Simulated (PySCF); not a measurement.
# SiO with other numerical set-ups

The method stays; parts of the set-up, such as the basis or the Hamiltonian, are changed.

Program: PySCF 2.14.0. Level of theory: each script names its method and basis. These are calculated values, not measurements.

3 further runs of the same task are left out: 1 for a known fault of the program, 2 that didn't finish.

**1. The system as given**

SiO: 2 atoms, charge 0, spin multiplicity 1.

Bond lengths: Si1–O2 1.621 Å.

**2. The base run**

input.py reads:

```python
from pyscf import gto, scf, cc

mol = gto.M(
    atom='Si 0 0 0; O 0 0 1.621',
    basis='crenbl',
    ecp={'Si': 'crenbl', 'O': 'crenbl'},
    charge=0,
    spin=0,
    verbose=4,
)
mf = scf.RHF(mol)
mf.kernel()
mycc = cc.CCSD(mf)
mycc.kernel()
mycc.ccsd_t()
mf.dip_moment()
print('orbital energies (hartree):', mf.mo_energy[..., max(0, mol.nelec[1]-3):mol.nelec[0]+3].round(4))
```

The run is started by

```sh
$ OMP_NUM_THREADS=1 python input.py
```

Its log is not repeated here.

Base result: E(SCF) = -19.412211 Eh, 9 cycles, E(CCSD) − E(SCF) = -0.21365 Eh, (T) = -0.01444 Eh, μ = 4.40 D (of the SCF density).

The bond length is a typed value, not an optimised one.

**3. Cartesian functions on**

Edit 1 changes Cartesian functions: off → on.

Changes to input.py since step 2:

```diff
@@ -8,2 +8,3 @@
     spin=0,
+    cart=True,
     verbose=4,
```

The run is started by

```sh
$ OMP_NUM_THREADS=1 python input.py
```

Standard output:

```text
PySCF version 2.14.0

[INPUT] verbose = 4
[INPUT] num. atoms = 2
[INPUT] num. electrons = 10
[INPUT] charge = 0
[INPUT] spin (= nelec alpha-beta = 2S) = 0
[INPUT] symmetry False subgroup None
[INPUT] Mole.unit = angstrom
[INPUT] Cartesian GTO integrals (6d 10f)
[INPUT] Symbol           X                Y                Z      unit          X                Y                Z       unit  Magmom
[INPUT]  1 Si     0.000000000000   0.000000000000   0.000000000000 AA    0.000000000000   0.000000000000   0.000000000000 Bohr   0.0
[INPUT]  2 O      0.000000000000   0.000000000000   1.621000000000 AA    0.000000000000   0.000000000000   3.063246047920 Bohr   0.0

nuclear repulsion = 7.83482607161012
number of shells = 16
number of NR pGTOs = 32
number of NR cGTOs = 32
basis = crenbl
ecp = {'Si': 'crenbl', 'O': 'crenbl'}

******** <class 'pyscf.scf.hf.RHF'> ********
method = RHF
initial guess = minao
damping factor = 0
level_shift factor = 0
DIIS = <class 'pyscf.scf.diis.CDIIS'>
diis_start_cycle = 1
diis_space = 8
diis_damp = 0
SCF conv_tol = 1e-09
SCF conv_tol_grad = None
SCF max_cycles = 50
direct_scf = True
direct_scf_tol = 1e-13
Set gradient conv threshold to 3.16228e-05
Initial guess from minao.
init E= -10.8997044451611
  HOMO = -0.342765468310763  LUMO = -0.0319864532601343  gap/eV = 8.45673
cycle= 1 E= -19.2255015408583  delta_E= -8.33  |g|= 0.883  |ddm|= 1.87
  HOMO = -0.26086456929409  LUMO = 0.0390420262591611  gap/eV = 8.16087
cycle= 2 E= -18.9966886649801  delta_E= 0.229  |g|= 1.36  |ddm|= 1.46
  HOMO = -0.434044455785757  LUMO = 0.0135079833114385  gap/eV = 12.17852
cycle= 3 E= -19.411160854565  delta_E= -0.414  |g|= 0.0539  |ddm|= 0.905
  HOMO = -0.433031267993601  LUMO = 0.0273352209409862  gap/eV = 12.52721
cycle= 4 E= -19.4121780268115  delta_E= -0.00102  |g|= 0.00701  |ddm|= 0.0736
  HOMO = -0.43246447666512  LUMO = 0.0286459454566602  gap/eV = 12.54745
cycle= 5 E= -19.4122094274097  delta_E= -3.14e-05  |g|= 0.00134  |ddm|= 0.0196
  HOMO = -0.432664313585703  LUMO = 0.0283155941051351  gap/eV = 12.54390
cycle= 6 E= -19.4122104691137  delta_E= -1.04e-06  |g|= 0.000492  |ddm|= 0.00348
  HOMO = -0.432578874599133  LUMO = 0.0283409023869386  gap/eV = 12.54227
cycle= 7 E= -19.4122106176447  delta_E= -1.49e-07  |g|= 0.000149  |ddm|= 0.00108
  HOMO = -0.432534584400467  LUMO = 0.0283387033018779  gap/eV = 12.54100
cycle= 8 E= -19.4122106441708  delta_E= -2.65e-08  |g|= 2.02e-05  |ddm|= 0.000559
  HOMO = -0.432529661864592  LUMO = 0.0283369817832729  gap/eV = 12.54082
cycle= 9 E= -19.4122106444049  delta_E= -2.34e-10  |g|= 1.05e-06  |ddm|= 4.53e-05
  HOMO = -0.432529837463693  LUMO = 0.0283370967762174  gap/eV = 12.54083
Extra cycle  E= -19.4122106444056  delta_E= -7.03e-13  |g|= 4.6e-07  |ddm|= 2.35e-06
converged SCF energy = -19.4122106444056

******** <class 'pyscf.cc.ccsd.CCSD'> ********
CC2 = 0
CCSD nocc = 5, nmo = 32
max_cycle = 50
direct = 0
conv_tol = 1e-07
conv_tol_normt = 1e-05
diis_space = 6
diis_start_cycle = 0
diis_start_energy_diff = 1e+09
Init t2, MP2 energy = -19.6378645557916  E_corr(MP2) -0.225653911385975
Init E_corr(CCSD) = -0.225653911386079
cycle = 1  E_corr(CCSD) = -0.189023433298684  dE = 0.0366304781  norm(t1,t2) = 0.135459
cycle = 2  E_corr(CCSD) = -0.219597788356964  dE = -0.0305743551  norm(t1,t2) = 0.0796431
cycle = 3  E_corr(CCSD) = -0.211843443860647  dE = 0.0077543445  norm(t1,t2) = 0.0618783
cycle = 4  E_corr(CCSD) = -0.213054505461447  dE = -0.0012110616  norm(t1,t2) = 0.010408
cycle = 5  E_corr(CCSD) = -0.213851433670198  dE = -0.000796928209  norm(t1,t2) = 0.00289343
cycle = 6  E_corr(CCSD) = -0.21370841249975  dE = 0.00014302117  norm(t1,t2) = 0.000796191
cycle = 7  E_corr(CCSD) = -0.213657804673315  dE = 5.06078264e-05  norm(t1,t2) = 0.000320073
cycle = 8  E_corr(CCSD) = -0.213661606446  dE = -3.80177268e-06  norm(t1,t2) = 0.000100623
cycle = 9  E_corr(CCSD) = -0.21365325108815  dE = 8.35535785e-06  norm(t1,t2) = 4.52064e-05
cycle = 10  E_corr(CCSD) = -0.213654127022475  dE = -8.75934325e-07  norm(t1,t2) = 1.26367e-05
cycle = 11  E_corr(CCSD) = -0.213654222035628  dE = -9.50131527e-08  norm(t1,t2) = 2.60942e-06
CCSD converged
E(CCSD) = -19.6258648664412  E_corr = -0.2136542220356277
CCSD(T) correction = -0.0144375510328902
Dipole moment(X, Y, Z, Debye): -0.00000, -0.00000, -4.39685
orbital energies (hartree): [-0.4519 -0.4519 -0.4325  0.0283  0.0283  0.1431]
```

It took 0.92 s on 1 thread of Arm Neoverse V2, shared host.

Outcome: E(SCF) = -19.412211 Eh (no change), 9 cycles, E(CCSD) − E(SCF) = -0.21365 Eh, (T) = -0.01444 Eh, μ = 4.40 D (of the SCF density).

**4. 6-31g* (core potential off)**

Edit 2 changes basis set: crenbl → 6-31g*; core potential: on → off. The core potential changes with it: totals don't compare.

Changes to input.py since step 2:

```diff
@@ -4,4 +4,3 @@
     atom='Si 0 0 0; O 0 0 1.621',
-    basis='crenbl',
-    ecp={'Si': 'crenbl', 'O': 'crenbl'},
+    basis='6-31g*',
     charge=0,
```

The run is started by

```sh
$ OMP_NUM_THREADS=1 python input.py
```

Standard output:

```text
[... 4 set-up lines left out, the same as in an earlier log ...]
[INPUT] num. electrons = 22
[... 8 set-up lines left out, the same as in an earlier log ...]
nuclear repulsion = 36.5625216675139
number of shells = 14
number of NR pGTOs = 78
[... 1 set-up line left out, the same as in an earlier log ...]
basis = 6-31g*
ecp = {}
[... 17 set-up lines left out, the same as in an earlier log ...]
init E= -363.450248181167
  HOMO = -0.337962887173815  LUMO = -0.019973063152545  gap/eV = 8.65294
cycle= 1 E= -363.585468016374  delta_E= -0.135  |g|= 0.811  |ddm|= 1.42
  HOMO = -0.258819410032647  LUMO = 0.0392976100368902  gap/eV = 8.11218
cycle= 2 E= -363.457983019787  delta_E= 0.127  |g|= 1.16  |ddm|= 1.39
  HOMO = -0.431792461639881  LUMO = 0.0256603919386901  gap/eV = 12.44793
cycle= 3 E= -363.756945468259  delta_E= -0.299  |g|= 0.0445  |ddm|= 0.767
  HOMO = -0.431761435855639  LUMO = 0.0396395898193692  gap/eV = 12.82748
cycle= 4 E= -363.758014290798  delta_E= -0.00107  |g|= 0.01  |ddm|= 0.0875
  HOMO = -0.432082248019719  LUMO = 0.0398619714330199  gap/eV = 12.84226
cycle= 5 E= -363.758084082104  delta_E= -6.98e-05  |g|= 0.0025  |ddm|= 0.024
  HOMO = -0.431993717940229  LUMO = 0.039633202068149  gap/eV = 12.83362
cycle= 6 E= -363.758087093286  delta_E= -3.01e-06  |g|= 0.000902  |ddm|= 0.00426
  HOMO = -0.431950408251311  LUMO = 0.0395750849229763  gap/eV = 12.83086
cycle= 7 E= -363.758087509538  delta_E= -4.16e-07  |g|= 0.000271  |ddm|= 0.0015
  HOMO = -0.431854775718939  LUMO = 0.0395990307996065  gap/eV = 12.82891
cycle= 8 E= -363.758087584474  delta_E= -7.49e-08  |g|= 4.91e-05  |ddm|= 0.000842
  HOMO = -0.4318505858541  LUMO = 0.0395917482324287  gap/eV = 12.82860
cycle= 9 E= -363.758087586607  delta_E= -2.13e-09  |g|= 7.24e-06  |ddm|= 0.000155
  HOMO = -0.431849891267903  LUMO = 0.0395909045675  gap/eV = 12.82856
cycle= 10 E= -363.758087586625  delta_E= -1.86e-11  |g|= 8.43e-07  |ddm|= 1.51e-05
  HOMO = -0.431849914219896  LUMO = 0.0395908408985613  gap/eV = 12.82856
Extra cycle  E= -363.758087586625  delta_E= 1.14e-13  |g|= 5.04e-07  |ddm|= 1.91e-06
converged SCF energy = -363.758087586625

******** <class 'pyscf.cc.ccsd.CCSD'> ********
CC2 = 0
CCSD nocc = 11, nmo = 32
max_cycle = 50
direct = 0
conv_tol = 1e-07
conv_tol_normt = 1e-05
diis_space = 6
diis_start_cycle = 0
diis_start_energy_diff = 1e+09
Init t2, MP2 energy = -364.045862217923  E_corr(MP2) -0.287774631297747
Init E_corr(CCSD) = -0.287774631297833
cycle = 1  E_corr(CCSD) = -0.265662387824597  dE = 0.0221122435  norm(t1,t2) = 0.119547
cycle = 2  E_corr(CCSD) = -0.290089651319028  dE = -0.0244272635  norm(t1,t2) = 0.065615
cycle = 3  E_corr(CCSD) = -0.28495588913784  dE = 0.00513376218  norm(t1,t2) = 0.0535601
cycle = 4  E_corr(CCSD) = -0.286909161465489  dE = -0.00195327233  norm(t1,t2) = 0.0114023
cycle = 5  E_corr(CCSD) = -0.287357525656803  dE = -0.000448364191  norm(t1,t2) = 0.00223631
cycle = 6  E_corr(CCSD) = -0.287139665496735  dE = 0.00021786016  norm(t1,t2) = 0.000887138
cycle = 7  E_corr(CCSD) = -0.287120622859597  dE = 1.90426371e-05  norm(t1,t2) = 0.000284181
cycle = 8  E_corr(CCSD) = -0.287131516440327  dE = -1.08935807e-05  norm(t1,t2) = 7.36658e-05
cycle = 9  E_corr(CCSD) = -0.287125728799956  dE = 5.78764037e-06  norm(t1,t2) = 3.58639e-05
cycle = 10  E_corr(CCSD) = -0.287126451321227  dE = -7.2252127e-07  norm(t1,t2) = 6.92545e-06
cycle = 11  E_corr(CCSD) = -0.287126661805204  dE = -2.10483977e-07  norm(t1,t2) = 3.77747e-06
cycle = 12  E_corr(CCSD) = -0.287126594131149  dE = 6.7674055e-08  norm(t1,t2) = 1.38919e-06
CCSD converged
E(CCSD) = -364.0452141807563  E_corr = -0.2871265941311489
CCSD(T) correction = -0.0136880962482276
Dipole moment(X, Y, Z, Debye):  0.00000, -0.00000, -3.87486
orbital energies (hartree): [-0.4421 -0.4421 -0.4318  0.0396  0.0396  0.157 ]
```

It took 1.3 s on 1 thread of Arm Neoverse V2, shared host.

Result: E(SCF) = -363.758088 Eh, 10 cycles, E(CCSD) − E(SCF) = -0.28713 Eh, (T) = -0.01369 Eh, μ = 3.87 D (of the SCF density).

**5. 6-311++g** (core potential off)**

Edit 3 changes basis set: crenbl → 6-311++g**; core potential: on → off. The core potential changes with it: totals don't compare.

Changes to input.py since step 2:

```diff
@@ -4,4 +4,3 @@
     atom='Si 0 0 0; O 0 0 1.621',
-    basis='crenbl',
-    ecp={'Si': 'crenbl', 'O': 'crenbl'},
+    basis='6-311++g**',
     charge=0,
```

The run is started by

```sh
$ OMP_NUM_THREADS=1 python input.py
```

Standard output:

```text
[... 14 set-up lines left out, the same as in an earlier log ...]
number of shells = 24
number of NR pGTOs = 84
number of NR cGTOs = 52
basis = 6-311++g**
[... 18 set-up lines left out, the same as in an earlier log ...]
init E= -363.489878097918
  HOMO = -0.338389809438937  LUMO = -0.0264205904326787  gap/eV = 8.48911
cycle= 1 E= -363.634137366543  delta_E= -0.144  |g|= 0.817  |ddm|=  1.2
  HOMO = -0.269302792084758  LUMO = 0.00487010259853879  gap/eV = 7.46062
cycle= 2 E= -363.506473203552  delta_E= 0.128  |g|= 1.17  |ddm|= 1.19
  HOMO = -0.440168640203293  LUMO = 0.00190872749537168  gap/eV = 12.02954
cycle= 3 E= -363.801159977817  delta_E= -0.295  |g|= 0.0454  |ddm|= 0.665
  HOMO = -0.439424593749491  LUMO = 0.0131117734256597  gap/eV = 12.31414
cycle= 4 E= -363.802248468371  delta_E= -0.00109  |g|= 0.0121  |ddm|= 0.0894
  HOMO = -0.440240762556829  LUMO = 0.0135270381312173  gap/eV = 12.34765
cycle= 5 E= -363.802329543693  delta_E= -8.11e-05  |g|= 0.0034  |ddm|= 0.0257
  HOMO = -0.440112839558503  LUMO = 0.0134377327435291  gap/eV = 12.34174
cycle= 6 E= -363.802334579517  delta_E= -5.04e-06  |g|= 0.00102  |ddm|= 0.0069
  HOMO = -0.440131042938516  LUMO = 0.0133615297212511  gap/eV = 12.34016
cycle= 7 E= -363.802334987881  delta_E= -4.08e-07  |g|= 0.000298  |ddm|= 0.00195
  HOMO = -0.440086766913836  LUMO = 0.0133608863529838  gap/eV = 12.33894
cycle= 8 E= -363.802335062679  delta_E= -7.48e-08  |g|= 9.64e-05  |ddm|= 0.000818
  HOMO = -0.440059850724131  LUMO = 0.0133637040322899  gap/eV = 12.33828
cycle= 9 E= -363.80233507262  delta_E= -9.94e-09  |g|= 3.13e-05  |ddm|= 0.000247
  HOMO = -0.440055472871586  LUMO = 0.0133610384084965  gap/eV = 12.33809
cycle= 10 E= -363.802335073216  delta_E= -5.96e-10  |g|= 3.89e-06  |ddm|= 6.87e-05
  HOMO = -0.440055061659424  LUMO = 0.013361225192933  gap/eV = 12.33809
Extra cycle  E= -363.802335073224  delta_E= -7.67e-12  |g|= 1.63e-06  |ddm|= 5.27e-06
converged SCF energy = -363.802335073224

******** <class 'pyscf.cc.ccsd.CCSD'> ********
CC2 = 0
CCSD nocc = 11, nmo = 52
max_cycle = 50
direct = 0
conv_tol = 1e-07
conv_tol_normt = 1e-05
diis_space = 6
diis_start_cycle = 0
diis_start_energy_diff = 1e+09
Init t2, MP2 energy = -364.247451769912  E_corr(MP2) -0.445116696688291
Init E_corr(CCSD) = -0.445116696689353
cycle = 1  E_corr(CCSD) = -0.418401980674784  dE = 0.026714716  norm(t1,t2) = 0.114741
cycle = 2  E_corr(CCSD) = -0.445266916881204  dE = -0.0268649362  norm(t1,t2) = 0.0614101
cycle = 3  E_corr(CCSD) = -0.440232296626737  dE = 0.00503462025  norm(t1,t2) = 0.0526693
cycle = 4  E_corr(CCSD) = -0.441517879707888  dE = -0.00128558308  norm(t1,t2) = 0.0115339
cycle = 5  E_corr(CCSD) = -0.442420199945858  dE = -0.000902320238  norm(t1,t2) = 0.00282866
cycle = 6  E_corr(CCSD) = -0.442236628424249  dE = 0.000183571522  norm(t1,t2) = 0.00119106
cycle = 7  E_corr(CCSD) = -0.442157009519373  dE = 7.96189049e-05  norm(t1,t2) = 0.000422718
cycle = 8  E_corr(CCSD) = -0.442166542823994  dE = -9.53330462e-06  norm(t1,t2) = 0.000162808
cycle = 9  E_corr(CCSD) = -0.442162636054341  dE = 3.90676965e-06  norm(t1,t2) = 5.60441e-05
cycle = 10  E_corr(CCSD) = -0.442162046144558  dE = 5.89909783e-07  norm(t1,t2) = 2.08764e-05
cycle = 11  E_corr(CCSD) = -0.442161890450834  dE = 1.55693725e-07  norm(t1,t2) = 6.08012e-06
cycle = 12  E_corr(CCSD) = -0.44216175414137  dE = 1.36309463e-07  norm(t1,t2) = 2.6205e-06
cycle = 13  E_corr(CCSD) = -0.442161850324032  dE = -9.61826615e-08  norm(t1,t2) = 1.12284e-06
CCSD converged
E(CCSD) = -364.2444969235477  E_corr = -0.4421618503240318
CCSD(T) correction = -0.0177696491345997
Dipole moment(X, Y, Z, Debye):  0.00000, -0.00000, -4.49250
orbital energies (hartree): [-0.4513 -0.4513 -0.4401  0.0134  0.0134  0.056 ]
```

It took 5.5 s on 1 thread of Arm Neoverse V2, shared host; peak memory 0.17 GiB.

Result: E(SCF) = -363.802335 Eh, 10 cycles, E(CCSD) − E(SCF) = -0.44216 Eh, (T) = -0.01777 Eh, μ = 4.49 D (of the SCF density).

(Continued in part 2 of 2.)
